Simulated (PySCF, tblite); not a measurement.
# CNOS+: diradical character, part 2 of 4

tblite 0.8.0 and PySCF 2.14.0. Atoms count from 0. Earlier steps stand in the parts before.

## 9. Diradical character: M06/def2-TZVP, geometry of multiplicity 3

What the job is given:

```
{"job": {"kind": "bs", "xc": "M06", "basis": "def2-TZVP", "rks": true, "grid": 2}, "charge": 1, "high_spin_multiplicity": 3}
S      2.039309     0.043928    -0.519762
N      0.514286     0.011580    -0.300836
C     -0.701744    -0.011652    -0.128736
O     -1.831482    -0.034310     0.031927
```

Level: M06/def2-TZVP high-spin, broken-symmetry and restricted single points, gas phase.

The program printed:

```text
high-spin state, multiplicity 3
final grid: 45160 points
cycle   1  E = -565.8645137561  dE = -3.903e-02  |g| = 9.416e-02  |ddm| = 5.222e-01
cycle   2  E = -565.8604471279  dE =  4.067e-03  |g| = 1.481e-01  |ddm| = 1.533e-01
cycle   3  E = -565.8680999711  dE = -7.653e-03  |g| = 3.917e-02  |ddm| = 7.663e-02
cycle   4  E = -565.8685999096  dE = -4.999e-04  |g| = 1.275e-02  |ddm| = 2.440e-02
cycle   5  E = -565.8686606168  dE = -6.071e-05  |g| = 4.943e-03  |ddm| = 8.785e-03
cycle   6  E = -565.8686747331  dE = -1.412e-05  |g| = 1.681e-03  |ddm| = 6.518e-03
cycle   7  E = -565.8686757690  dE = -1.036e-06  |g| = 1.347e-03  |ddm| = 2.343e-03
cycle   8  E = -565.8686768623  dE = -1.093e-06  |g| = 2.505e-04  |ddm| = 1.107e-03
cycle   9  E = -565.8686769459  dE = -8.364e-08  |g| = 8.046e-05  |ddm| = 4.478e-04
cycle  10  E = -565.8686769530  dE = -7.087e-09  |g| = 3.535e-05  |ddm| = 1.425e-04
converged SCF energy = -565.8686769530

broken-symmetry state, M_S = 0, start: spins of the second site flipped
final grid: 45160 points
cycle   1  E = -565.8545406046  dE = -1.795e-03  |g| = 1.499e-02  |ddm| = 5.580e-02
cycle   2  E = -565.8544075684  dE =  1.330e-04  |g| = 2.416e-02  |ddm| = 2.484e-02
cycle   3  E = -565.8546781262  dE = -2.706e-04  |g| = 3.507e-03  |ddm| = 1.579e-02
cycle   4  E = -565.8546840751  dE = -5.949e-06  |g| = 2.302e-03  |ddm| = 3.343e-03
cycle   5  E = -565.8546859186  dE = -1.844e-06  |g| = 6.991e-04  |ddm| = 1.312e-03
cycle   6  E = -565.8546861651  dE = -2.465e-07  |g| = 1.625e-04  |ddm| = 5.040e-04
cycle   7  E = -565.8546861895  dE = -2.439e-08  |g| = 3.940e-05  |ddm| = 2.372e-04
cycle   8  E = -565.8546861904  dE = -9.309e-10  |g| = 1.880e-05  |ddm| = 4.529e-05
converged SCF energy = -565.8546861904

<S^2> high spin = 2.0071, broken symmetry = 1.0042
E(HS) - E(BS) = -3070.62 cm-1
J_noodleman = 3070.62 cm-1
J_unprojected = 1535.31 cm-1
J_yamaguchi = 3061.59 cm-1

restricted closed-shell singlet
final grid: 45160 points
cycle   1  E = -565.8334192694  dE = -4.088e-03  |g| = 5.338e-02  |ddm| = 1.480e-01
cycle   2  E = -565.8317079021  dE =  1.711e-03  |g| = 9.988e-02  |ddm| = 8.611e-02
cycle   3  E = -565.8340388438  dE = -2.331e-03  |g| = 9.039e-03  |ddm| = 6.264e-02
cycle   4  E = -565.8340543229  dE = -1.548e-05  |g| = 5.277e-03  |ddm| = 6.987e-03
cycle   5  E = -565.8340585418  dE = -4.219e-06  |g| = 1.838e-03  |ddm| = 2.649e-03
cycle   6  E = -565.8340590298  dE = -4.880e-07  |g| = 8.348e-04  |ddm| = 1.188e-03
cycle   7  E = -565.8340592216  dE = -1.918e-07  |g| = 1.879e-04  |ddm| = 6.886e-04
cycle   8  E = -565.8340592293  dE = -7.691e-09  |g| = 1.812e-05  |ddm| = 1.305e-04
converged SCF energy = -565.8340592293
```

Wall time 14 s (1 thread of Arm Neoverse V2, shared host); peak memory 0.45 GiB.

Key values:

| quantity | value |
| --- | --- |
| J (Yamaguchi) | 3062 cm⁻¹ |
| low less high spin, projected | 17.6 kcal/mol |
| closed shell less high spin (no spin gap: the broken-symmetry state lies far lower) | 21.7 kcal/mol |

## 10. Diradical character: CASSCF and SC-NEVPT2/def2-TZVP (2,2) in n-hexane, geometry of multiplicity 3

What the job is given:

```
{"job": {"kind": "cas", "basis": "def2-TZVP", "active": "natural", "max": 4, "xc": "PBE", "solvent": "n-hexane", "thr": 0.05}, "charge": 1, "high_spin_multiplicity": 3}
S      2.039309     0.043928    -0.519762
N      0.514286     0.011580    -0.300836
C     -0.701744    -0.011652    -0.128736
O     -1.831482    -0.034310     0.031927
```

Method: CASSCF and SC-NEVPT2/def2-TZVP spin states, IEF-PCM n-hexane.

The program printed:

```text
start orbitals: natural orbitals of the high-spin PBE determinant (converged)
active space: 2 electrons in 2 orbitals, 17 closed; orbitals optimised for multiplicities 3 1
macro   0  E = -564.4141851920  dE =  0.000e+00  |g| = 1.481e+00
macro   1  E = -564.4603200152  dE = -4.613e-02  |g| = 2.264e-01
macro   2  E = -564.4648678826  dE = -4.548e-03  |g| = 1.980e-01
macro   3  E = -564.4665342728  dE = -1.666e-03  |g| = 9.015e-02
macro   4  E = -564.4669361752  dE = -4.019e-04  |g| = 2.353e-02
macro   5  E = -564.4670212428  dE = -8.507e-05  |g| = 1.919e-02
macro   6  E = -564.4670344514  dE = -1.321e-05  |g| = 5.357e-03
macro   7  E = -564.4670360621  dE = -1.611e-06  |g| = 1.105e-03
macro   8  E = -564.4670361595  dE = -9.744e-08  |g| = 5.429e-04
macro   9  E = -564.4670361745  dE = -1.498e-08  |g| = 1.254e-04
CASSCF converged, mean energy = -564.4670361745
2S+1 = 3  root 0  E(CAS) = -564.48629888  E(NEVPT2) = -565.18057839  occupations 1.000 1.000
2S+1 = 1  root 0  E(CAS) = -564.44777347  E(NEVPT2) = -565.15041996  occupations 1.000 1.000
2S+1 = 1  root 1  E(CAS) = -564.44364431  E(NEVPT2) = -565.14915134  occupations 1.000 1.000
2S+1 = 1  root 2  E(CAS) = -564.40511890  E(NEVPT2) = -565.11321680  occupations 1.000 1.000
D(spin-spin) = 0.4261 cm-1, E/D = 0.000
D(spin-orbit) = 9.1546 cm-1, D(total) = 9.5808 cm-1, E/D = 0.000
```

Run time: 4.2 s. Hardware: 1 thread of Arm Neoverse V2, shared host; peak memory 0.45 GiB.

The solvent's field is frozen at that of the high-spin determinant; only differences between these total energies have meaning.

In short:

| quantity | value |
| --- | --- |
| J (CASSCF) | 4228 cm⁻¹ |
| J (NEVPT2) | 3310 cm⁻¹ |
| low less high spin (NEVPT2) | 18.9 kcal/mol |
| diradical index y0 | 1.00 |
| zero-field D | 9.581 cm⁻¹ |

## 11. Diradical character: M06/x2c-SVPall, X2C, geometry of multiplicity 3

What the job is given:

```
{"job": {"kind": "bs", "xc": "M06", "basis": "x2c-SVPall", "rks": true, "grid": 2, "x2c": true}, "charge": 1, "high_spin_multiplicity": 3}
S      2.039309     0.043928    -0.519762
N      0.514286     0.011580    -0.300836
C     -0.701744    -0.011652    -0.128736
O     -1.831482    -0.034310     0.031927
```

With the program's defaults for keys left out, this is: M06/x2c-SVPall high-spin, broken-symmetry and restricted single points, scalar X2C, gas phase.

The program printed:

```text
high-spin state, multiplicity 3
coarse grid: 21800 points
cycle   1  E = -566.5729773579  dE =  1.300e+00  |g| = 5.294e-01  |ddm| = 2.057e+00
cycle   2  E = -565.8210949423  dE =  7.519e-01  |g| = 1.439e+00  |ddm| = 1.314e+00
cycle   3  E = -566.7039158403  dE = -8.828e-01  |g| = 7.279e-02  |ddm| = 9.588e-01
cycle   4  E = -566.7053681791  dE = -1.452e-03  |g| = 5.262e-02  |ddm| = 1.174e-01
cycle   5  E = -566.7067212448  dE = -1.353e-03  |g| = 1.301e-02  |ddm| = 5.461e-02
cycle   6  E = -566.7068182877  dE = -9.704e-05  |g| = 3.183e-03  |ddm| = 1.546e-02
cycle   7  E = -566.7068315939  dE = -1.331e-05  |g| = 1.074e-03  |ddm| = 6.047e-03
cycle   8  E = -566.7068325582  dE = -9.643e-07  |g| = 1.056e-03  |ddm| = 2.158e-03
final grid: 45160 points
cycle   9  E = -566.7075493377  dE = -1.047e-08  |g| = 1.448e-03  |ddm| = 2.622e-03
cycle  10  E = -566.7075462035  dE =  3.134e-06  |g| = 3.043e-03  |ddm| = 3.276e-03
cycle  11  E = -566.7075503684  dE = -4.165e-06  |g| = 2.753e-04  |ddm| = 2.124e-03
cycle  12  E = -566.7075504083  dE = -3.998e-08  |g| = 8.532e-05  |ddm| = 2.782e-04
cycle  13  E = -566.7075504163  dE = -8.003e-09  |g| = 5.250e-05  |ddm| = 1.601e-04
converged SCF energy = -566.7075504163

broken-symmetry state, M_S = 0, start: spins of the second site flipped
final grid: 45160 points
cycle   1  E = -566.6933597745  dE = -1.376e-03  |g| = 1.309e-02  |ddm| = 6.110e-02
cycle   2  E = -566.6932443389  dE =  1.154e-04  |g| = 2.129e-02  |ddm| = 2.750e-02
cycle   3  E = -566.6934701430  dE = -2.258e-04  |g| = 2.857e-03  |ddm| = 1.881e-02
cycle   4  E = -566.6934744687  dE = -4.326e-06  |g| = 2.244e-03  |ddm| = 3.952e-03
cycle   5  E = -566.6934765149  dE = -2.046e-06  |g| = 4.466e-04  |ddm| = 1.765e-03
cycle   6  E = -566.6934766918  dE = -1.769e-07  |g| = 1.414e-04  |ddm| = 7.129e-04
cycle   7  E = -566.6934767091  dE = -1.728e-08  |g| = 3.180e-05  |ddm| = 2.524e-04
cycle   8  E = -566.6934767095  dE = -4.289e-10  |g| = 1.210e-05  |ddm| = 4.024e-05
converged SCF energy = -566.6934767095

<S^2> high spin = 2.0063, broken symmetry = 1.0032
E(HS) - E(BS) = -3088.82 cm-1
J_noodleman = 3088.82 cm-1
J_unprojected = 1544.41 cm-1
J_yamaguchi = 3079.16 cm-1

restricted closed-shell singlet
final grid: 45160 points
cycle   1  E = -566.6718916899  dE = -2.638e-03  |g| = 4.785e-02  |ddm| = 1.554e-01
cycle   2  E = -566.6704529519  dE =  1.439e-03  |g| = 8.882e-02  |ddm| = 1.048e-01
cycle   3  E = -566.6724312644  dE = -1.978e-03  |g| = 7.454e-03  |ddm| = 7.603e-02
cycle   4  E = -566.6724420075  dE = -1.074e-05  |g| = 4.760e-03  |ddm| = 7.770e-03
cycle   5  E = -566.6724460915  dE = -4.084e-06  |g| = 1.174e-03  |ddm| = 3.561e-03
cycle   6  E = -566.6724463387  dE = -2.472e-07  |g| = 5.505e-04  |ddm| = 1.348e-03
cycle   7  E = -566.6724464303  dE = -9.162e-08  |g| = 7.192e-05  |ddm| = 5.766e-04
cycle   8  E = -566.6724464320  dE = -1.609e-09  |g| = 1.384e-05  |ddm| = 1.230e-04
converged SCF energy = -566.6724464320
```

Wall time 5 s (1 thread of Arm Neoverse V2, shared host); peak memory 0.45 GiB.

From this job:

| quantity | value |
| --- | --- |
| J (Yamaguchi) | 3079 cm⁻¹ |
| low less high spin, projected | 17.7 kcal/mol |
| closed shell less high spin (no spin gap: the broken-symmetry state lies far lower) | 22.0 kcal/mol |

## 12. Diradical character (CNOS (+3) (triplet)): HF/def2-TZVP, other SCF options, geometry of multiplicity 3

What the job is given:

```
{"job": {"kind": "bs", "xc": "HF", "basis": "def2-TZVP", "rks": true, "grid": 1, "scf": {"max_cycle": 95}}, "charge": 3, "high_spin_multiplicity": 3}
S      2.039309     0.043928    -0.519762
N      0.514286     0.011580    -0.300836
C     -0.701744    -0.011652    -0.128736
O     -1.831482    -0.034310     0.031927
```

Level: HF/def2-TZVP high-spin, broken-symmetry and restricted single points, gas phase.

The program printed:

```text
high-spin state, multiplicity 3
final grid: 21800 points
cycle   1  E = -562.2880486776  dE =  3.430e+00  |g| = 9.358e-01  |ddm| = 1.603e+00
cycle   2  E = -562.4175000322  dE = -1.295e-01  |g| = 1.030e+00  |ddm| = 1.149e+00
cycle   3  E = -562.8201711058  dE = -4.027e-01  |g| = 1.663e-01  |ddm| = 4.984e-01
cycle   4  E = -562.8396578333  dE = -1.949e-02  |g| = 8.443e-02  |ddm| = 1.466e-01
cycle   5  E = -562.8489727052  dE = -9.315e-03  |g| = 5.312e-02  |ddm| = 8.168e-02
cycle   6  E = -562.8544887311  dE = -5.516e-03  |g| = 3.191e-02  |ddm| = 6.338e-02
cycle   7  E = -562.8577271113  dE = -3.238e-03  |g| = 1.535e-02  |ddm| = 6.838e-02
cycle   8  E = -562.8583786312  dE = -6.515e-04  |g| = 1.229e-02  |ddm| = 2.330e-02
cycle   9  E = -562.8589234332  dE = -5.448e-04  |g| = 9.772e-03  |ddm| = 2.342e-02
cycle  10  E = -562.8595741236  dE = -6.507e-04  |g| = 7.413e-03  |ddm| = 3.680e-02
[... 75 cycles left out ...]
cycle  86  E = -562.8575204284  dE =  4.978e-04  |g| = 5.026e-03  |ddm| = 1.078e-01
cycle  87  E = -562.8574074793  dE =  1.129e-04  |g| = 5.687e-03  |ddm| = 2.484e-02
cycle  88  E = -562.8573831338  dE =  2.435e-05  |g| = 6.015e-03  |ddm| = 6.358e-03
cycle  89  E = -562.8574127498  dE = -2.962e-05  |g| = 5.789e-03  |ddm| = 6.007e-03
cycle  90  E = -562.8574021549  dE =  1.059e-05  |g| = 5.562e-03  |ddm| = 3.511e-03
cycle  91  E = -562.8574456421  dE = -4.349e-05  |g| = 5.478e-03  |ddm| = 1.031e-02
cycle  92  E = -562.8575309099  dE = -8.527e-05  |g| = 5.284e-03  |ddm| = 1.959e-02
cycle  93  E = -562.8574996831  dE =  3.123e-05  |g| = 5.481e-03  |ddm| = 7.981e-03
cycle  94  E = -562.8580241595  dE = -5.245e-04  |g| = 5.583e-03  |ddm| = 1.123e-01
cycle  95  E = -562.8573288901  dE =  6.953e-04  |g| = 6.355e-03  |ddm| = 1.483e-01
SCF not converged, last energy = -562.8573288901

broken-symmetry state, M_S = 0, start: spins of the second site flipped
final grid: 21800 points
cycle   1  E = -562.8759880124  dE = -4.510e-02  |g| = 7.978e-02  |ddm| = 1.859e-01
cycle   2  E = -562.8880228874  dE = -1.203e-02  |g| = 5.463e-02  |ddm| = 9.080e-02
cycle   3  E = -562.8974068178  dE = -9.384e-03  |g| = 4.031e-02  |ddm| = 9.880e-02
cycle   4  E = -562.9024731307  dE = -5.066e-03  |g| = 3.212e-02  |ddm| = 6.794e-02
cycle   5  E = -562.9080630202  dE = -5.590e-03  |g| = 2.671e-02  |ddm| = 9.338e-02
cycle   6  E = -562.9107789879  dE = -2.716e-03  |g| = 2.670e-02  |ddm| = 4.653e-02
cycle   7  E = -562.9093966288  dE =  1.382e-03  |g| = 2.659e-02  |ddm| = 2.387e-02
cycle   8  E = -562.9072796018  dE =  2.117e-03  |g| = 2.589e-02  |ddm| = 3.822e-02
cycle   9  E = -562.8913557117  dE =  1.592e-02  |g| = 6.051e-02  |ddm| = 2.843e-01
cycle  10  E = -562.8931783118  dE = -1.823e-03  |g| = 5.768e-02  |ddm| = 3.457e-02
[... 11 cycles left out ...]
cycle  22  E = -562.9329577090  dE = -4.920e-04  |g| = 1.679e-02  |ddm| = 9.644e-02
cycle  23  E = -562.9328712079  dE =  8.650e-05  |g| = 1.249e-02  |ddm| = 8.494e-02
cycle  24  E = -562.9335131250  dE = -6.419e-04  |g| = 2.071e-03  |ddm| = 5.860e-02
cycle  25  E = -562.9335265734  dE = -1.345e-05  |g| = 2.099e-03  |ddm| = 1.043e-02
cycle  26  E = -562.9335339983  dE = -7.425e-06  |g| = 6.691e-04  |ddm| = 5.289e-03
cycle  27  E = -562.9335366146  dE = -2.616e-06  |g| = 5.467e-04  |ddm| = 3.711e-03
cycle  28  E = -562.9335369145  dE = -2.999e-07  |g| = 2.300e-04  |ddm| = 1.289e-03
cycle  29  E = -562.9335370989  dE = -1.844e-07  |g| = 1.257e-04  |ddm| = 8.000e-04
cycle  30  E = -562.9335371361  dE = -3.721e-08  |g| = 5.892e-05  |ddm| = 3.373e-04
cycle  31  E = -562.9335371419  dE = -5.733e-09  |g| = 2.371e-05  |ddm| = 1.808e-04
converged SCF energy = -562.9335371419

<S^2> high spin = 2.2540, broken symmetry = 1.8082
E(HS) - E(BS) = 16725.78 cm-1
J_noodleman = -16725.78 cm-1
J_unprojected = -8362.89 cm-1
J_yamaguchi = -37519.79 cm-1

restricted closed-shell singlet
final grid: 21800 points
cycle   1  E = -562.3027731958  dE =  3.562e-01  |g| = 1.453e+00  |ddm| = 1.189e+00
cycle   2  E = -562.0945176339  dE =  2.083e-01  |g| = 1.825e+00  |ddm| = 1.707e+00
cycle   3  E = -562.8360364029  dE = -7.415e-01  |g| = 2.385e-01  |ddm| = 8.987e-01
cycle   4  E = -562.8572447060  dE = -2.121e-02  |g| = 1.040e-01  |ddm| = 2.276e-01
cycle   5  E = -562.8600177292  dE = -2.773e-03  |g| = 4.901e-02  |ddm| = 7.919e-02
cycle   6  E = -562.8610587154  dE = -1.041e-03  |g| = 9.503e-03  |ddm| = 4.370e-02
cycle   7  E = -562.8611411766  dE = -8.246e-05  |g| = 3.668e-03  |ddm| = 1.461e-02
cycle   8  E = -562.8611579051  dE = -1.673e-05  |g| = 2.322e-03  |ddm| = 4.928e-03
cycle   9  E = -562.8611683128  dE = -1.041e-05  |g| = 9.181e-04  |ddm| = 5.674e-03
cycle  10  E = -562.8611701060  dE = -1.793e-06  |g| = 3.066e-04  |ddm| = 2.935e-03
cycle  11  E = -562.8611702966  dE = -1.906e-07  |g| = 2.442e-04  |ddm| = 6.704e-04
cycle  12  E = -562.8611704654  dE = -1.688e-07  |g| = 2.098e-04  |ddm| = 6.433e-04
cycle  13  E = -562.8611707960  dE = -3.306e-07  |g| = 1.222e-04  |ddm| = 1.812e-03
cycle  14  E = -562.8611709055  dE = -1.095e-07  |g| = 3.759e-05  |ddm| = 1.470e-03
cycle  15  E = -562.8611709100  dE = -4.543e-09  |g| = 3.096e-05  |ddm| = 3.068e-04
converged SCF energy = -562.8611709100
```

It took 8.8 s on 1 thread of Arm Neoverse V2, shared host; peak memory 0.45 GiB.

What is wrong: the input is at fault (wrong charge), so numbers printed on the way are no properties; the log names what stopped the run.

## 13. Diradical character: CASSCF and SC-NEVPT2/def2-TZVP (2,2), geometry of multiplicity 1

What the job is given:

```
{"job": {"kind": "cas", "basis": "def2-TZVP", "active": "magnetic"}, "charge": 1, "high_spin_multiplicity": 3}
S      2.039444     0.044124    -0.519879
N      0.514804     0.011591    -0.301056
C     -0.701920    -0.011824    -0.128598
O     -1.831959    -0.034345     0.032127
```

Level: CASSCF and SC-NEVPT2/def2-TZVP spin states, gas phase.

The program printed:

```text
start orbitals: natural orbitals of the high-spin HF determinant (converged)
active space: 2 electrons in 2 orbitals, 17 closed; orbitals optimised for multiplicities 3 1
macro   0  E = -564.4170706178  dE =  0.000e+00  |g| = 8.386e-02
macro   1  E = -564.4182011215  dE = -1.131e-03  |g| = 2.008e-02
macro   2  E = -564.4182802971  dE = -7.918e-05  |g| = 9.457e-03
macro   3  E = -564.4182856924  dE = -5.395e-06  |g| = 5.835e-03
macro   4  E = -564.4182877461  dE = -2.054e-06  |g| = 1.246e-03
macro   5  E = -564.4182879531  dE = -2.070e-07  |g| = 6.537e-04
macro   6  E = -564.4182880092  dE = -5.613e-08  |g| = 2.793e-04
CASSCF converged, mean energy = -564.4182880092
2S+1 = 3  root 0  E(CAS) = -564.43750570  E(NEVPT2) = -565.13306449  occupations 1.000 1.000
2S+1 = 1  root 0  E(CAS) = -564.39907032  E(NEVPT2) = -565.10299835  occupations 1.000 1.000
2S+1 = 1  root 1  E(CAS) = -564.39497091  E(NEVPT2) = -565.10174965  occupations 1.000 1.000
2S+1 = 1  root 2  E(CAS) = -564.35653552  E(NEVPT2) = -565.06593527  occupations 1.000 1.000
D(spin-spin) = 0.4252 cm-1, E/D = 0.000
D(spin-orbit) = 9.1564 cm-1, D(total) = 9.5816 cm-1, E/D = 0.000
```

It took 3.5 s on 1 thread of Arm Neoverse V2, shared host; peak memory 0.45 GiB.

In short:

| quantity | value |
| --- | --- |
| J (CASSCF) | 4218 cm⁻¹ |
| J (NEVPT2) | 3299 cm⁻¹ |
| low less high spin (NEVPT2) | 18.9 kcal/mol |
| diradical index y0 | 1.00 |
| zero-field D | 9.582 cm⁻¹ |

## 14. Diradical character: CASSCF and SC-NEVPT2/def2-TZVP (8,8), geometry of multiplicity 1

What the job is given:

```
{"job": {"kind": "cas", "basis": "def2-TZVP", "active": "natural", "max": 8, "thr": 0.006, "orbitals": "low"}, "charge": 1, "high_spin_multiplicity": 3}
S      2.039444     0.044124    -0.519879
N      0.514804     0.011591    -0.301056
C     -0.701920    -0.011824    -0.128598
O     -1.831959    -0.034345     0.032127
```

Method: CASSCF and SC-NEVPT2/def2-TZVP spin states, gas phase.

The program printed:

```text
start orbitals: natural orbitals of the high-spin HF determinant (converged)
active space: 8 electrons in 8 orbitals, 14 closed; orbitals optimised for multiplicities 1
macro   0  E = -564.4488403118  dE =  0.000e+00  |g| = 1.886e-01
macro   1  E = -564.4669244256  dE = -1.808e-02  |g| = 8.617e-02
macro   2  E = -564.4729954718  dE = -6.071e-03  |g| = 2.201e-01
macro   3  E = -564.4832760378  dE = -1.028e-02  |g| = 9.001e-02
macro   4  E = -564.4858969704  dE = -2.621e-03  |g| = 5.924e-02
macro   5  E = -564.4869276263  dE = -1.031e-03  |g| = 2.711e-02
macro   6  E = -564.4870108240  dE = -8.320e-05  |g| = 1.058e-02
macro   7  E = -564.4870485933  dE = -3.777e-05  |g| = 9.185e-03
macro   8  E = -564.4870802517  dE = -3.166e-05  |g| = 1.159e-02
macro   9  E = -564.4871766094  dE = -9.636e-05  |g| = 1.993e-02
macro  10  E = -564.4880732646  dE = -8.967e-04  |g| = 8.548e-02
macro  11  E = -564.4890987320  dE = -1.025e-03  |g| = 3.539e-02
...
macro  55  E = -564.5008013389  dE = -6.268e-06  |g| = 1.604e-03
macro  56  E = -564.5008040731  dE = -2.734e-06  |g| = 1.243e-03
macro  57  E = -564.5008062955  dE = -2.222e-06  |g| = 1.111e-03
macro  58  E = -564.5008080285  dE = -1.733e-06  |g| = 1.050e-03
macro  59  E = -564.5008094565  dE = -1.428e-06  |g| = 8.389e-04
macro  60  E = -564.5008104822  dE = -1.026e-06  |g| = 6.774e-04
macro  61  E = -564.5008112270  dE = -7.448e-07  |g| = 6.170e-04
macro  62  E = -564.5008117124  dE = -4.855e-07  |g| = 5.054e-04
macro  63  E = -564.5008119696  dE = -2.572e-07  |g| = 3.012e-04
macro  64  E = -564.5008120425  dE = -7.282e-08  |g| = 1.323e-04
CASSCF converged, mean energy = -564.5008120425
2S+1 = 3  root 0  E(CAS) = -564.51887598  E(NEVPT2) = -565.11836480  occupations 1.983 1.953 1.952 1.005 1.004 0.051 0.044 0.008
2S+1 = 3  root 1  E(CAS) = -564.37275596  occupations 1.993 1.959 1.926 1.016 0.994 0.063 0.047 0.002
2S+1 = 1  root 0  E(CAS) = -564.50081204  E(NEVPT2) = -565.08820733  occupations 1.961 1.953 1.910 1.729 0.344 0.051 0.044 0.006
2S+1 = 1  root 1  E(CAS) = -564.48206619  occupations 1.981 1.950 1.950 1.009 1.007 0.052 0.044 0.008
2S+1 = 1  root 2  E(CAS) = -564.45626616  occupations 1.974 1.953 1.943 1.736 0.293 0.056 0.037 0.008
D(spin-spin) = 0.3711 cm-1, E/D = 0.001
D(spin-orbit) = 10.4470 cm-1, D(total) = 10.8182 cm-1, E/D = 0.000
```

It took 9 s on 1 thread of Arm Neoverse V2, shared host; peak memory 0.45 GiB.

J and the spin gap of this run are not to be taken as properties: the orbitals were optimised for multiplicity 1 alone, so the other state lies too high.

(Part 2 of 4 ends here.)
